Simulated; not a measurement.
Job for the program: U-CCSD(T)/cc-pVDZ on C2H3N (SMILES CC#N), a point of a bond scan (R = 2.909 Å).

Input:
```yaml
crystal:
  periodic: [false, false, false]
  atoms:
    - {symbol: C, position_ang: [-1.17369403, 0.01011984, -0.01999254]}
    - {symbol: C, position_ang: [1.73457433, -0.01495588, 0.02954650]}
    - {symbol: N, position_ang: [2.88371296, -0.02486400, 0.04912076]}
    - {symbol: H, position_ang: [-1.54391131, -0.74150014, -0.71755971]}
    - {symbol: H, position_ang: [-1.56810199, -0.20775440, 0.97276452]}
    - {symbol: H, position_ang: [-1.53551495, 0.98932653, -0.33437015]}
basis:
  gaussian:
    orbitals: cc-pVDZ
correlation: {method: ccsd_t, electrons: outside_noble_gas}
scf: {omitted_lower_state_checks: [cluster_reference]}
magnetization: {spin_polarized: true, initial_magnetization: 0}
```

Output:

```
WARN dft: RAYON_NUM_THREADS=1 ignored (pool sized by the plan → 1); use --threads N
Functional definition: HF
these checks for a lower state are left out or cut short: cluster_reference
integrals: 0.04 GiB planned
533 factors; integrals over basis functions are off by at most 1.0e-3 eV
mean field: 0.10 GiB planned
mean field evaluation 1: about -3581.1515 eV, gradient 2.2e1 eV
mean field evaluation 2: about -3581.1548 eV, gradient 2.2e1 eV
mean field evaluation 4: about -3583.9044 eV, gradient 3.4e0 eV
mean field evaluation 8: about -3584.0429 eV, gradient 1.6e-1 eV
mean field evaluation 16: about -3584.0432 eV, gradient 1.2e-4 eV
mean field evaluation 32: about -3583.0490 eV, gradient 1.1e1 eV
mean field evaluation 64: about -3585.3968 eV, gradient 3.7e0 eV
mean field evaluation 96: about -3585.7055 eV, gradient 6.6e-1 eV
mean field evaluation 128: about -3584.0432 eV, gradient 1.2e-4 eV
mean field -3585.72954887 eV, -131.7731304263 hartree, gradient 3.2e-6 eV, S^2 1.208943; 9 other end points of the search recorded, 0 dependent functions left out
3 core orbitals not correlated
reference -3585.72954887 eV, -131.7731304263 hartree; 8, 8 occupied and 46, 46 virtual orbitals, 533 factors
second order -9.77000747 eV of doubles, -0.00000000 eV of singles
coupled cluster: 0.16 GiB planned
cycle   1  -10.31800819 eV  change   -5.5e-1 eV  update   1.2e-1
cycle   2  -10.88450976 eV  change   -5.7e-1 eV  update   5.9e-2
cycle   3  -11.20281451 eV  change   -3.2e-1 eV  update   4.6e-2
cycle   4  -11.29569184 eV  change   -9.3e-2 eV  update   2.3e-2
cycle   5  -11.30858730 eV  change   -1.3e-2 eV  update   1.2e-2
cycle   6  -11.32259754 eV  change   -1.4e-2 eV  update   8.2e-3
cycle   7  -11.33160370 eV  change   -9.0e-3 eV  update   5.4e-3
cycle   8  -11.34016307 eV  change   -8.6e-3 eV  update   3.8e-3
cycle   9  -11.34338393 eV  change   -3.2e-3 eV  update   2.7e-3
cycle  10  -11.34656102 eV  change   -3.2e-3 eV  update   1.9e-3
cycle  11  -11.34778704 eV  change   -1.2e-3 eV  update   1.2e-3
cycle  12  -11.34741257 eV  change    3.7e-4 eV  update   7.3e-4
cycle  13  -11.34748265 eV  change   -7.0e-5 eV  update   3.4e-4
cycle  14  -11.34738018 eV  change    1.0e-4 eV  update   1.4e-4
cycle  15  -11.34733078 eV  change    4.9e-5 eV  update   5.8e-5
cycle  16  -11.34740922 eV  change   -7.8e-5 eV  update   1.9e-5
cycle  17  -11.34741330 eV  change   -4.1e-6 eV  update   6.6e-6
coupled cluster: 0.16 GiB planned
perturbative correction -0.44423736 eV, -0.0163254219 hartree
WARN: the results are in doubt because among natural orbitals full CI differs from the method by -0.216 eV
Total energy: -3597.52119954 eV, -132.2064655956 hartree
In doubt: among natural orbitals full CI differs from the method by -0.216 eV
Checks for a lower state left out: cluster_reference
```

The calculation finished and met its thresholds. Its determinant has ⟨S²⟩ = 1.21, a mixture of spin states.

Warnings raised: large difference.

Cost: very roughly 9 core-seconds.
